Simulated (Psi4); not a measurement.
# HO2 (hydroperoxy) at UBP86/pcseg-4 (density fitting, sweep point 5)

What is the vertical ionisation energy of HO2 (hydroperoxy) at UBP86/pcseg-4 (density fitting, sweep point 5)? Input form: a Python script.

Program for the calculation: Psi4 1.11.

1 further run of the same task is left out (it didn't finish).

**1. The structure to begin with**

HO2: 3 atoms, total charge 0, spin state doublet. SMILES: `[O]O`. The shape is that of a PBE0-D4/def2-TZVP optimisation.

Bond lengths: O1–O2 1.309 Å, O2–H3 0.975 Å. Angles: O1–O2–H3 105.8°.

**2. The energy at UBP86/pcseg-4 (density fitting, sweep point 5)**

Contents of run.py:

```python
import psi4

psi4.set_memory(1600000000)
psi4.set_num_threads(1)
psi4.core.set_output_file('output.dat', False)

geom = psi4.geometry("""
0 2
O     -0.67113623     1.78002752    -0.16752422
O     -0.46211363    -0.67916757    -0.32586437
H      1.13324986    -1.10085995     0.49338859
units au
symmetry c1
""")

options = {'basis': 'pcseg-4', 'reference': 'uks', 'puream': True, 'scf_type': 'df', 'dft_radial_points': 99, 'dft_spherical_points': 590, 'maxiter': 100}
psi4.set_options(options)

E = psi4.energy('BP86')
print('E =', round(E, 9))
for k, v in sorted(psi4.core.scalar_variables().items()):
    print(f'{k:45s} {v:18.10f}')
```

Launch:

```
$ python run.py
```

output.dat:

```text
[...]
  Running in c1 symmetry.
[...]
  Nuclear repulsion =   32.530556958490422
[...]
  Multiplicity = 2
[...]
  Nalpha       = 9
  Nbeta        = 8
[...]
    Number of basis functions: 263
[...]
   @DF-UKS iter   1:  -150.92035290283067   -2.44367e-01   1.78518e-03 ADIIS/DIIS
[...]
   @DF-UKS iter   8:  -150.99635335022077   -3.03598e-08   4.08374e-07 DIIS
[...]
   @S^2 Observed:                7.522346341E-01
[...]
    Orbital Energies [Eh]
    ---------------------
    Alpha Occupied:
       1A    -18.903583     2A    -18.849530     3A     -1.126380
       4A     -0.799200     5A     -0.522417     6A     -0.447297
       7A     -0.442602     8A     -0.251515     9A     -0.247014
    Alpha Virtual:
      10A     -0.032766    11A      0.027213    12A      0.089860
      13A      0.105632    14A      0.109129    15A      0.119492
      16A      0.160977    17A      0.172776    18A      0.174141
      19A      0.248551    20A      0.266559    21A      0.329083
      22A      0.403861    23A      0.414427    24A      0.450108
      25A      0.479184    26A      0.507254    27A      0.531188
[...]
  @DF-UKS Final Energy:  -150.99635335022077
   => Energetics <=
    Nuclear Repulsion Energy =             32.5305569584904219
    One-Electron Energy =                -271.7956037119522534
    Two-Electron Energy =                 105.7097515344046315
    DFT Exchange-Correlation Energy =     -17.4410581311635760
    Empirical Dispersion Energy =           0.0000000000000000
    VV10 Nonlocal Energy =                  0.0000000000000000
    Total Energy =                       -150.9963533502207724
[...]
 Multipole Moments:
 ------------------------------------------------------------------------------------
     Multipole            Electronic (a.u.)      Nuclear  (a.u.)        Total (a.u.)
 ------------------------------------------------------------------------------------
 L = 1.  Multiply by 2.5417464519 to convert [e a0] to [Debye]
 Dipole X            :         -0.2259701            0.8880226            0.6620524
 Dipole Y            :          0.2169959           -0.7976444           -0.5806486
 Dipole Z            :          0.0000000           -0.0000000            0.0000000
 Magnitude           :                                                    0.8806056
[...]
```

Standard output:

```text
E = -150.99635335
CURRENT ENERGY                                   -150.9963533502
CURRENT REFERENCE ENERGY                         -150.9963533502
DD SOLVATION ENERGY                                 0.0000000000
DFT FUNCTIONAL TOTAL ENERGY                      -150.9963533502
DFT TOTAL ENERGY                                 -150.9963533502
DFT VV10 ENERGY                                     0.0000000000
DFT XC ENERGY                                     -17.4410581312
GRID ELECTRONS ALPHA                                8.9999999990
GRID ELECTRONS BETA                                 7.9999999993
GRID ELECTRONS TOTAL                               16.9999999983
NUCLEAR REPULSION ENERGY                           32.5305569585
ONE-ELECTRON ENERGY                              -271.7956037120
PCM POLARIZATION ENERGY                             0.0000000000
PE ENERGY                                           0.0000000000
SCF ITERATION ENERGY                             -150.9963533502
SCF ITERATIONS                                      8.0000000000
SCF TOTAL ENERGY                                 -150.9963533502
TWO-ELECTRON ENERGY                               105.7097515344
XC GRID RADIAL POINTS                              99.0000000000
XC GRID SPHERICAL POINTS                          590.0000000000
XC GRID TOTAL POINTS                           171927.0000000000
```

It took 50 s on 1 thread of Intel Xeon at 2.70GHz, shared host; peak memory 1.1 GiB.

**3. The singlet cation at the same level**

Contents of job.py:

```python
import psi4

psi4.set_memory('1600 MB')
psi4.set_num_threads(1)
psi4.set_output_file('psi4.out', False)

mol = psi4.geometry("""
1 1
O     -0.67113623     1.78002752    -0.16752422
O     -0.46211363    -0.67916757    -0.32586437
H      1.13324986    -1.10085995     0.49338859
units bohr
symmetry c1
""")

psi4.set_options({
    'puream': True,
    'scf_type': 'df',
    'dft_radial_points': 99,
    'dft_spherical_points': 590,
})

E, wfn = psi4.energy("bp86/pcseg-4", molecule=mol, return_wfn=True)
print('E =', round(E, 9))
for k, v in sorted(psi4.core.scalar_variables().items()):
    print(f'{k:45s} {v:18.10f}')
```

Launch:

```
$ python job.py
```

psi4.out:

```text
[...]
  Running in c1 symmetry.
[...]
  Nuclear repulsion =   32.530556958490422
[...]
  Multiplicity = 1
[...]
  Nalpha       = 8
  Nbeta        = 8
[...]
    Number of basis functions: 263
[...]
   @DF-RKS iter   1:  -150.53178117410320    1.44205e-01   9.54168e-04 DIIS/ADIIS
[...]
   @DF-RKS iter   9:  -150.55110223090645   -8.35934e-08   3.76275e-07 DIIS
[...]
    Orbital Energies [Eh]
    ---------------------
    Doubly Occupied:
       1A    -19.361976     2A    -19.327953     3A     -1.543406
       4A     -1.201026     5A     -0.920622     6A     -0.843673
       7A     -0.841139     8A     -0.646692
[...]
  @DF-RKS Final Energy:  -150.55110223090645
   => Energetics <=
    Nuclear Repulsion Energy =             32.5305569584904219
    One-Electron Energy =                -264.6026590930264319
    Two-Electron Energy =                  98.5156868878757450
    DFT Exchange-Correlation Energy =     -16.9946869842461794
    Empirical Dispersion Energy =           0.0000000000000000
    VV10 Nonlocal Energy =                  0.0000000000000000
    Total Energy =                       -150.5511022309064515
[...]
 Multipole Moments:
 ------------------------------------------------------------------------------------
     Multipole            Electronic (a.u.)      Nuclear  (a.u.)        Total (a.u.)
 ------------------------------------------------------------------------------------
 L = 1.  Multiply by 2.5417464519 to convert [e a0] to [Debye]
 Dipole X            :         -0.0922030            0.8880226            0.7958195
 Dipole Y            :          0.2222649           -0.7976444           -0.5753795
 Dipole Z            :          0.0000000           -0.0000000            0.0000000
 Magnitude           :                                                    0.9820338
[...]
```

Standard output:

```text
E = -150.551102231
CURRENT ENERGY                                   -150.5511022309
CURRENT REFERENCE ENERGY                         -150.5511022309
DD SOLVATION ENERGY                                 0.0000000000
DFT FUNCTIONAL TOTAL ENERGY                      -150.5511022309
DFT TOTAL ENERGY                                 -150.5511022309
DFT VV10 ENERGY                                     0.0000000000
DFT XC ENERGY                                     -16.9946869842
GRID ELECTRONS ALPHA                                8.0000000007
GRID ELECTRONS BETA                                 8.0000000007
GRID ELECTRONS TOTAL                               16.0000000014
NUCLEAR REPULSION ENERGY                           32.5305569585
ONE-ELECTRON ENERGY                              -264.6026590930
PCM POLARIZATION ENERGY                             0.0000000000
PE ENERGY                                           0.0000000000
SCF ITERATION ENERGY                             -150.5511022309
SCF ITERATIONS                                      9.0000000000
SCF TOTAL ENERGY                                 -150.5511022309
TWO-ELECTRON ENERGY                                98.5156868879
XC GRID RADIAL POINTS                              99.0000000000
XC GRID SPHERICAL POINTS                          590.0000000000
XC GRID TOTAL POINTS                           171927.0000000000
```

Run time: 32 s. Hardware: 1 thread of Intel Xeon at 2.70GHz, shared host; peak memory 1.1 GiB.

**4. What came out**

Level: UBP86/pcseg-4 (density fitting, sweep point 5).

| quantity | value |
| --- | --- |
| doublet HO2: total energy | -150.99635 Eh |
| doublet HO2: dipole moment | 2.24 D |
| doublet HO2: HOMO energy (highest over α and β) | -6.33 eV |
| doublet HO2: LUMO energy (lowest over α and β) | -4.79 eV |
| doublet HO2: ⟨S²⟩ | 0.752 |
| singlet cation: total energy | -150.55110 Eh |
| singlet cation: HOMO energy | -17.60 eV |
| singlet cation: LUMO energy | -17.51 eV |
| singlet cation: HOMO–LUMO gap | 0.09 eV |
| vertical ionisation energy (to the singlet cation) | 12.116 eV |

In words: The vertical ionisation energy comes to 12.12 eV (279 kcal/mol). Only the singlet of the ionised species was computed; a triplet could lie lower.
